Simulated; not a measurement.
The input, for the program:

```yaml
crystal:
  periodic: [false, false, false]
  atoms:
    - {symbol: O, position_ang: [0.000000, 0.000000, 0.000000]}
    - {symbol: C, position_ang: [0.000000, 0.000000, 1.123387]}
basis:
  gaussian: {orbitals: 6-31G}
magnetization: {spin_polarized: false}
correlation: {method: ccsd_t, electrons: outside_noble_gas, diis_vectors: 12}
scf: {lower_state_search: off}
output: {forces: true}
```

```sh
$ dft run in.yaml --threads 1 --pin off --events-out ev --progress --plain --max-ram 2176MiB
```

The program prints:

```
these checks for a lower state are left out or cut short: starts, cluster_reference, orbital_swaps, neighbouring_geometries, increment
205 factors; integrals over basis functions are off by at most 1.3e-4 eV
mean field evaluation 1: about -3064.6279 eV, gradient 2.4e1 eV
mean field evaluation 2: about -3064.6409 eV, gradient 2.4e1 eV
mean field evaluation 4: about -3065.8217 eV, gradient 1.3e0 eV
mean field evaluation 8: about -3065.8277 eV, gradient 1.0e-3 eV
mean field -3065.82765216 eV, -112.6670881242 hartree, gradient 2.7e-6 eV, S^2 0.000000; 0 other end points of the search recorded, 0 dependent functions left out
2 core orbitals not correlated: weight in the atoms' cores, before any rotation towards them, 1.000 or more for the frozen orbitals, at most 0.000 for the correlated occupied ones
reference -3065.82765216 eV, -112.6670881242 hartree; 5, 5 occupied and 11, 11 virtual orbitals, 205 factors
second order -5.68790980 eV of doubles, -0.00000000 eV of singles
cycle   1  -5.24807267 eV  change    4.4e-1 eV  update   1.0e-1
cycle   2  -5.54148241 eV  change   -2.9e-1 eV  update   3.2e-2
cycle   3  -5.61042042 eV  change   -6.9e-2 eV  update   1.3e-2
cycle   4  -5.60780078 eV  change    2.6e-3 eV  update   2.2e-3
cycle   5  -5.61031294 eV  change   -2.5e-3 eV  update   7.6e-4
cycle   6  -5.61016642 eV  change    1.5e-4 eV  update   1.2e-4
cycle   7  -5.61017144 eV  change   -5.0e-6 eV  update   2.0e-5
cycle   8  -5.61017316 eV  change   -1.7e-6 eV  update   4.3e-6
perturbative correction -0.22183179 eV, -0.0081521679 hartree
the calculation of the forces begins
Total energy: -3071.65965711 eV, -112.8814103530 hartree
Atom 0 at     0.000000     0.000000     0.000000 Å, force    -0.000000    -0.000000    -5.507151 eV/Å
Atom 1 at     0.000000     0.000000     1.123387 Å, force    -0.000000    -0.000000     5.507151 eV/Å
Dipole moment:     0.000000     0.000000     0.006227 e Å
Checks for a lower state left out: starts, cluster_reference, orbital_swaps, neighbouring_geometries, increment
```

Forces (eV/Å):
```
O    0.000  0.000 -5.507
C    0.000  0.000  5.507
```

Ran on 1 thread of Intel Xeon Platinum 8488C, shared host: 0.21 s wall, 0.1 GiB peak host memory.
